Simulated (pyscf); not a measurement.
Single points on ωB97X-D3(BJ)/def2-SVP structures (PySCF, gas phase).

SMILES: [F][Hf]([F])([F])[F]
```xyz
5

F      0.2239     1.5189    -0.7564
Hf    -0.4259    -0.2516    -0.4660
F     -0.5623    -0.5766     1.4097
F     -2.1431    -0.4441    -1.2771
F      0.7864    -1.5049    -1.2400
```

Task: What is the homolytic dissociation enthalpy (298 K, ωB97M-D3(BJ)/def2-TZVP) of the F–Hf bond of F–Hf(F)(F)–F, to F• + [F–Hf(F)–F]•?

Result: F–Hf to F• + [F–Hf(F)–F]•: 655.1 kJ/mol. The 7 functionals that were run give +633.9 (M06-2X) to +667.5 kJ/mol (PBE). The radicals are drawn with the spin at the cut bond; how far it spreads was not checked. Left out: the spin-orbit lowering of F. Open-shell species with a d-block atom are single-reference here; other states, and whether the spin sits on metal or ligand, were not checked. Elements past Kr carry the def2 core potentials, without spin-orbit coupling.
